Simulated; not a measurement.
System: hcp Re. Method: PBEsol (plane waves, PAW).

Run with plane-wave cutoff 520 eV, 30×30×14 k mesh (along the axes of the cell as run), Fermi–Dirac smearing of 0.058 eV width (chosen automatically), no spin polarisation, scalar-relativistic PAW data made under PBE.

Computed at the level's own relaxed cell.

Hill averages of the elastic tensor: K = 391.2 GPa, G = 189.3 GPa. Volume 14.553 Å³/atom, mean atomic mass 186.207 u.

### Question
Work out the density, the sound velocities of a polycrystal and the elastic Debye temperature, and Pugh's ratio at this level.

### Answer
ρ = 1.66054 × 186.207/14.553 = 21.247 g/cm³. v_l = √[(K + 4G/3)/ρ] = 5.504 km/s and v_t = √(G/ρ) = 2.985 km/s. The mean follows from 3/v_m³ = 1/v_l³ + 2/v_t³: v_m = 3.331 km/s. Θ_D = (ħ/k_B) v_m (6π²/V)^(1/3) = 76.38 K Å s/km × 3.331 × 1.5965 Å⁻¹ = 406 K, counting all atoms of the cell. K/G = 2.07, to be set beside Pugh's rough bound of 1.75 between brittle and ductile metals.

The program is a code for electronic structure.
